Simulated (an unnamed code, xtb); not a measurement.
# Ranking isomers of C3H7FO+

10 gas-phase structures of C3H7FO+, found in a search over its isomers (lower ones may exist). Each was relaxed with GFN2-xTB; where two conformers were screened, the lower at r2SCAN-D4/def2-SVP is listed:

A. the doublet with the links of `[OH2+]CC[CH]F`
B. the doublet with the links of `CC[C]([OH2+])F`
C. the doublet with the links of `C[C]([OH2+])CF`
D. a doublet given by its coordinates
E. a doublet given by its coordinates
F. the doublet with the links of `[OH2+]C[CH]CF`
G. the doublet with the links of `C[OH+][C](C)F`
H. the doublet with the links of `C[OH+]C[CH]F`
I. the doublet with the links of `[OH2+][CH]CCF`
J. the doublet with the links of `C[C@H](F)[CH][OH2+]`

D (Å):

```xyz
12

C     2.2684    1.1155    0.9992
C     0.8521    0.6645    1.1392
C     0.0679    0.9224   -0.2603
F     0.1168    2.2308   -0.5411
O     0.5086    0.1574   -1.2445
H     2.7074    1.0160    2.0074
H     2.3757    2.1764    0.7613
H     0.3045    1.2353    1.8896
H     0.7583   -0.4078    1.3123
H    -0.9775    0.6564    0.0151
H     0.9428    0.6242   -1.9835
H     2.8564    0.5008    0.3202
```

Close contacts (Å): C1–C2 1.49, C2–C3 1.62, C3–F4 1.34, C3–O5 1.32, C1–H6 1.10, C1–H7 1.09, C1–H12 1.09, C2–H8 1.09, C2–H9 1.09, C3–H10 1.11, O5–H11 0.98.

E (Å):

```yaml
atoms:
  - { symbol: C, position_ang: [-1.1805, -0.3583, 0.5840] }
  - { symbol: C, position_ang: [0.0963, 0.3691, 0.3715] }
  - { symbol: C, position_ang: [0.9327, -0.1527, -0.9449] }
  - { symbol: F, position_ang: [-0.0704, 1.6875, 0.1922] }
  - { symbol: O, position_ang: [1.1541, -1.4745, -0.8971] }
  - { symbol: H, position_ang: [-1.9253, -0.1252, -0.1819] }
  - { symbol: H, position_ang: [-1.6366, -0.0061, 1.5208] }
  - { symbol: H, position_ang: [0.8328, 0.2338, 1.1843] }
  - { symbol: H, position_ang: [1.8208, 0.4845, -1.0146] }
  - { symbol: H, position_ang: [0.2130, 0.0653, -1.7515] }
  - { symbol: H, position_ang: [2.0642, -1.7433, -0.6827] }
  - { symbol: H, position_ang: [-1.0217, -1.4322, 0.6411] }
```

Close contacts (Å): C1–C2 1.48, C2–C3 1.64, C2–F4 1.34, C3–O5 1.34, C1–H6 1.09, C1–H7 1.10, C1–H12 1.09, C2–H8 1.11, C3–H9 1.10, C3–H10 1.10, O5–H11 0.97.

Which do you expect lowest at r2SCAN-D4/def2-SVP, and how would the others follow?

Calculated order at r2SCAN-D4/def2-SVP: F (0.0), D (2.3), A (2.3), I (4.4), C (5.6), E (6.0), B (10.3), J (11.6), H (11.7), G (12.8) kcal/mol. Less than 1 kcal/mol parts D and A; C and E; J and H, so the order within those pairs means little.

Energies above the lowest of each column, in kcal/mol; the last columns are at PBE0-D3(BJ)/pcseg-1 geometries and were run for some of them only (a dash: not run or not comparable):

```csv
structure,GFN2-xTB,HF/STO-3G,r2SCAN-D4/def2-SVP,PBE0-D3(BJ)/pcseg-1,CCSD(T)/def2-SVP + ΔMP2/def2-TZVPP
F,15.1,9.0,0.0,0.0,0.0
D,0.0,29.2,2.3,3.3,–
A,18.5,0.6,2.3,2.4,1.6
I,16.8,3.7,4.4,3.6,–
C,15.2,8.4,5.6,–,–
E,4.4,29.5,6.0,–,–
B,21.8,5.6,10.3,–,–
J,22.5,13.5,11.6,–,–
H,22.8,8.5,11.7,–,–
G,19.0,0.0,12.8,–,–
```

CCSD(T)/def2-SVP + ΔMP2/def2-TZVPP puts F lowest of those it was run on; GFN2-xTB picks D, HF/STO-3G picks G. Some further structures that were screened fall inside this span and aren't listed. Flexible structures stand in one conformer each, not always the lowest. Frequencies (PBE0-D3(BJ)/pcseg-1) were run for A, F alone. Open shells are spin-unrestricted. ΔMP2 is the change of the MP2 energy from the smaller to the larger basis.

Over these structures GFN2-xTB departs from r2SCAN-D4/def2-SVP by 4.9 kcal/mol on average once a common shift is removed. The r2SCAN-D4/def2-SVP energy: about 4.8 s on a shared host (unnamed code).

Hardware used for the timed runs behind this: 2 threads of Intel Xeon at 2.5 GHz (Skylake/Cascade Lake). The machines were shared with other jobs. The unnamed code was a development build.
